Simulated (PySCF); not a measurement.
Structure problem from calculated spectra and properties.

Formula: C4H9P.

* NMR, other nuclei: isotropic shieldings of nuclei other than C and H, by class: 330 (1 P) ppm [GIAO B3LYP/pcSseg-2]
* Triplet: lowest triplet excitation (Tamm–Dancoff): 3.85 eV [TDA PBE0/def2-SVPD]
* UV, first state: lowest singlet excitation: 5.24 eV (236 nm, f = 0.171) [TDDFT PBE0/def2-SVPD]
* 13C NMR: chemical shifts (computed TMS as zero) by class: 160.5 (1 C), 126.6 (1 C), 15.9 (2 C) ppm [GIAO B3LYP/pcSseg-2]
* Rotational structure: rotational constants A, B, C: 5.421, 3.070, 2.372 GHz [PBE0-D3(BJ)/def2-SVP]
* Dipole: 1.23 D [PBE0/def2-SVPD]
* Polarisability: 78.6 au [PBE0/def2-SVPD]

Electronic properties: PySCF, gas phase, density fitting. Levels stand in brackets. The structure is a single PBE0-D3(BJ)/def2-SVP conformer in the gas phase; no vibrational or solvent corrections. NMR classes are plain means over equivalent atoms (diastereotopic ones count apart unless rotation or inversion swaps them), as if these changed places fast.

Question: Propose a structure and show how it fits.

Answer: Numbering: `[CH2:1]=[CH:2][P:3]([CH3:4])[CH3:5]`. 4 carbons fall into 3 classes; from least to most shielded: alkene CH carbon [C2] (160.5 ppm), terminal =CH2 carbon [C1] (126.6 ppm), sp3 carbon bound to phosphorus [C4/C5] (15.9 ppm, 2 C, up to 3.9 ppm apart in this geometry). The other shieldings belong to: 330 ppm, phosphine phosphorus [P3]. The optimised geometry has point group C1 and is an asymmetric top. Structure: `CP(C)C=C`. Computed isomers that give other values at the same levels: `CCP1CC1` (rotational constant A: 8.288 GHz; this holds for the one conformer computed); `[H]/P=C(/C)CC` (rotational constant A: 5.826 GHz; this holds for the one conformer computed). The assignments are read from this structure; whether some other isomer fits the data as well wasn't checked.

Shape of the structure used: `[CH2:1]=[CH:2][P:3]([CH3:4])[CH3:5]`: C1–C2–P3–C4 19°.

Wall-clock times with 14 atoms in the input: TDDFT PBE0/def2-SVPD, 36 s; B3LYP/pcSseg-2 NMR shielding, 38 s; PBE0-D3(BJ)/def2-SVP geometry optimisation (3 runs), 37 to 47 s each. They ran on one thread of various Arm Neoverse and Intel Xeon processors. This isn't a like-for-like benchmark. The hosts were shared, so the times are rough.
